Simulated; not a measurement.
A made-up structure of C3HS, doublet:

C1  (-1.479, 0.089, -1.019)
C2  (0.351, -0.531, 0.495)
C3  (-0.061, 0.500, -0.288)
S4  (0.731, -1.505, 1.228)
H5  (0.459, 1.447, -0.415)
(Å)

It is relaxed with PBE-D4/def2-SVP and then PBE0-D4/def2-TZVP. Atoms count as bonded within 1.22 times the sum of their covalent radii (H–H: 0.88 Å). The end point is not checked to be a true minimum.

Problem. Does its bonding change? (Judge from chemistry; the calculation decides.)

Solution. By the calculation: Yes. Formed: C1–C2; broken: none.

Where it ends: The first stage lowers the energy by 5.58 eV in 12 steps. It ends as C₃HS ([S][C]1[C][CH]1):
```xyz
5
angstrom
C -1.0882 -0.1371 -0.6497
C -0.0421 -0.5704 0.2551
C -0.0689 0.6811 -0.3832
S 0.7058 -1.5716 1.2448
H 0.4934 1.5981 -0.4671
```

Labels in which every atom is bracketed show which atoms are joined, not bond orders.

For scale, one of the runs: PBE0-D4/def2-TZVP relaxation, 136 basis functions, launched by `dft run in.yaml --threads 2 --pin off --events-out ev --progress --plain --max-ram 4352MiB`. Hardware: 2 CPU threads of an Arm Neoverse V1, shared host. Wall time about 24 s.
